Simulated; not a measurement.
## A barrier at the coupled-cluster level

Start structure (C$_{2}$H$_{3}$Cl$_{2}$F, closed shell), relaxed at PBE0-D4/def2-TZVP:

| atom | x (Å) | y (Å) | z (Å) |
| --- | --- | --- | --- |
| F1 | 0.6492 | -0.9090 | -1.3424 |
| C2 | 0.5162 | 0.1600 | -0.5194 |
| Cl3 | -0.1440 | 1.5244 | -1.4330 |
| H4 | 1.5125 | 0.4639 | -0.1877 |
| C5 | -0.3275 | -0.1923 | 0.6793 |
| Cl6 | -1.9682 | -0.6894 | 0.2585 |
| H7 | -0.3873 | 0.6672 | 1.3454 |
| H8 | 0.1490 | -1.0247 | 1.1992 |

The step: C₂H₃Cl₂F (FC(Cl)CCl) → C₂H₂Cl₂ (ClC=CCl) + HF; bonds formed: F1–H8; bonds broken: F1–C2, C5–H8. Computed with an electronic-structure code (basis: def2-TZVPP and def2-QZVPP); correlated methods freeze the cores. Extrapolation: Hartree–Fock as exp(−7.88 √X), correlation as X^−2.97. Energies below are by CCSD(T) at an estimated basis limit (MP2 extrapolated from triple and quadruple zeta, plus CCSD(T) − MP2 in triple zeta).

(1) What are the electronic barrier and the energy of the step, from the start structure to the end structure? (Judge from chemistry; the value comes from the calculation.)

No T1 diagnostic of these runs exceeds 0.019.

Answers

(1) By the calculation: Barrier 68.03 kcal/mol; step energy 11.44 kcal/mol (uphill); reverse barrier, their difference, 56.59 kcal/mol. Barrier and step energy count from the start structure, the reverse barrier from the end structure.

The saddle point: One imaginary mode of 1805i cm⁻¹.
| pair | start (Å) | saddle (Å) | end (Å) |
| --- | --- | --- | --- |
| F1–H8 | 2.59 | 1.29 | 0.93 |
| F1–C2 | 1.36 | 1.94 | 3.16 |
| C5–H8 | 1.09 | 1.31 | 2.29 |

Zero-point energy (harmonic, PBE0-D4): ZPE is 31.68 kcal/mol at the start and 26.91 kcal/mol at the saddle, so the barrier goes from 68.03 to 63.26 kcal/mol.

First-order rate constant out of the start structure at 298 K by transition-state theory, with harmonic vibrational free energies alone and no tunnelling: ΔA‡ = 63.26 kcal/mol, so k = (kB T/h) exp(−ΔA‡/kB T) ≈ 10^-34 s⁻¹ (an order of magnitude at best: rotation, the number of equivalent paths and anharmonicity are left out).

For scale, one of the runs: CCSD(T)/def2-TZVPP, 219 basis functions, launched by `dft run in.yaml --threads 4 --pin off --events-out ev --progress --plain --max-ram 9574MiB`. Hardware: 4 CPU threads of an AMD EPYC 9R45, shared host. Wall time 28 s; peak host memory 3.4 GiB.
